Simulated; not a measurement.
Stretching the O1–H2 bond in OH (multiplicity 2 held). Energies count from the point at 0.977 Å.


R- and RO- levels are restricted; in cc, def2 and unpolarised 6-31G sets they are followed outwards from rest. U- levels take the lowest unrestricted solution at each point, which mixes spins at long bonds. Active spaces are followed from rest. Levels need not reach the same state.

Cores are frozen in the correlated methods.

The values were computed with an electronic-structure code (Gaussian orbitals).

```
level                                  energy at R = 3.907 Å (kJ/mol)
-------------------------------------  ------------------------------
RO-HF/cc-pVTZ                                                  1007.0
U-HF/cc-pVTZ                                                    281.9
U-B3LYP/cc-pVTZ                                                     …
U-SCS-MP2/cc-pVTZ                                               434.7
U-CCSD/cc-pVTZ                                                  424.4
U-CCSD(T)/cc-pVTZ                                               430.2
FIC-NEVPT4(SD) on CASSCF(7,5)/cc-pVTZ                           428.7
FIC-MRCISD on CASSCF(7,5)/cc-pVTZ                               422.9
FIC-MRCISD+Q on CASSCF(7,5)/cc-pVTZ                             428.0
```

**Question.** What belongs in the gaps?

**Answer.** 
- U-B3LYP/cc-pVTZ, energy at R = 3.907 Å (kJ/mol): 446.3

Doubts at one or more of the structures used: a restricted determinant that unrestricted orbitals would lower (RO-HF/cc-pVTZ); a spin-contaminated determinant (U-HF/cc-pVTZ, U-B3LYP/cc-pVTZ, U-SCS-MP2/cc-pVTZ, U-CCSD/cc-pVTZ, U-CCSD(T)/cc-pVTZ).

The program is a quantum-chemistry and plane-wave code.
